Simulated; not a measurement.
**Equilibrium lattice constant a of hexagonal-diamond Ge (model structure) at several levels of theory**

No measured value is used here.

```csv
level (code),value (Å)
LDA,3.958
PBE,4.058
PBEsol,3.996
r²SCAN,3.995
HSE06,(withheld)
```

What belongs in the gaps?


- HSE06, value (Å): 4.006

K meshes differ between the levels. The program's density-functional and Hartree–Fock values are scalar-relativistic unless marked +SOC, with PAW data made under PBE.

A model structure was made by putting elements into a prototype or built by hand; it is no filed structure, need not be a known phase, and can be a saddle point held by its symmetry.
